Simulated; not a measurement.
in.yaml

```yaml
crystal:
  periodic: [false, false, false]
  atoms:
    - {symbol: B, position_ang: [0.000000, 0.000000, 1.294733]}
    - {symbol: Al, position_ang: [0.000000, 0.000000, -0.658940]}
    - {symbol: H, position_ang: [0.000000, 0.876343, 1.876039]}
    - {symbol: H, position_ang: [0.000000, -0.876343, 1.876039]}
basis:
  gaussian: {orbitals: STO-3G, fitting: {mean_field: def2-universal-jkfit}}
magnetization: {spin_polarized: true, initial_magnetization: 0}
correlation: {method: bccd_t, electrons: all, diis_vectors: 4}
```

```sh
$ dft run in.yaml --threads 1 --pin off --events-out ev --progress --plain --max-ram 2393MiB
```

The program prints:

```
239 factors; integrals over basis functions are off by at most 7.0e-3 eV
mean field evaluation 1: about -7194.1239 eV, gradient 6.9e0 eV
mean field evaluation 2: about -7194.5552 eV, gradient 1.8e0 eV
mean field evaluation 4: about -7194.5859 eV, gradient 6.7e-2 eV
mean field evaluation 8: about -7194.6600 eV, gradient 4.5e-1 eV
mean field evaluation 16: about -7193.7052 eV, gradient 3.5e0 eV
mean field evaluation 32: about -7194.5859 eV, gradient 6.4e-4 eV
mean field evaluation 64: about -7193.8501 eV, gradient 5.1e-1 eV
mean field evaluation 96: about -7194.1747 eV, gradient 1.1e0 eV
mean field evaluation 128: about -7190.0481 eV, gradient 1.1e1 eV
mean field evaluation 160: about -7193.8531 eV, gradient 8.0e-3 eV
...
cycle  16  -2.02432963 eV  change   -1.3e-3 eV  update   4.2e-4
cycle  17  -2.02312542 eV  change    1.2e-3 eV  update   4.1e-4
cycle  18  -2.02374149 eV  change   -6.2e-4 eV  update   2.5e-4
cycle  19  -2.02329434 eV  change    4.5e-4 eV  update   2.0e-4
cycle  20  -2.02342667 eV  change   -1.3e-4 eV  update   1.5e-4
cycle  21  -2.02324047 eV  change    1.9e-4 eV  update   1.4e-4
cycle  22  -2.02333141 eV  change   -9.1e-5 eV  update   1.0e-4
cycle  23  -2.02324367 eV  change    8.8e-5 eV  update   6.4e-5
cycle  24  -2.02322303 eV  change    2.1e-5 eV  update   2.8e-5
cycle  25  -2.02319894 eV  change    2.4e-5 eV  update   1.1e-5
perturbative correction -0.02009761 eV, -0.0007385734 hartree
Total energy: -7196.78363930 eV, -264.4769205891 hartree
```

Ran on 1 thread of Arm Neoverse V2, shared host: 1.1 s wall, 0.07 GiB peak host memory.
